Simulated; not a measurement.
Born–Oppenheimer molecular dynamics of CH₂ClFO₂ (7 atoms, charge 0, multiplicity 1). It starts from a relaxed structure.

All numbers below come from RKS B3LYP-D4/6-31G*.

```json
{
  "ensemble": "NVT, Langevin thermostat",
  "time step": "0.5 fs",
  "steps asked": "150",
  "set temperature": "700 K",
  "friction": "0.01 /fs",
  "seed": "371447"
}
```

First frame:

```xyz
7
Properties=species:S:1:pos:R:3
O -1.047 0.086 0.615
C -0.058 -0.096 -0.313
O 1.209 -0.105 0.213
F -0.344 -1.267 -0.922
Cl -0.056 1.219 -1.571
H -0.875 0.928 1.070
H 1.231 -0.833 0.862
```

(1) How far do the bonds stretch over the last three quarters of this one trajectory? (Pairs bonded in most of those frames.)

## Answers

(1) 
| bond | mean (Å) | spread (Å) | shortest | longest |
| --- | --- | --- | --- | --- |
| O1–C2 | 1.375 | 0.027 | 1.33 | 1.42 |
| O1–H6 | 0.977 | 0.031 | 0.92 | 1.03 |
| C2–O3 | 1.375 | 0.018 | 1.33 | 1.41 |
| C2–F4 | 1.367 | 0.038 | 1.31 | 1.42 |
| C2–Cl5 | 1.834 | 0.072 | 1.71 | 1.91 |
| O3–H7 | 0.979 | 0.021 | 0.94 | 1.02 |

Mean temperature of the second half: 480 K. The mean temperature of the second half is 31 % below the set value. A run of 0.075 ps of so small a system gives no equilibrium averages.

The run took 4.7 min on 1 thread of Arm Neoverse V2, with other jobs on the host, peak memory 0.14 GiB.
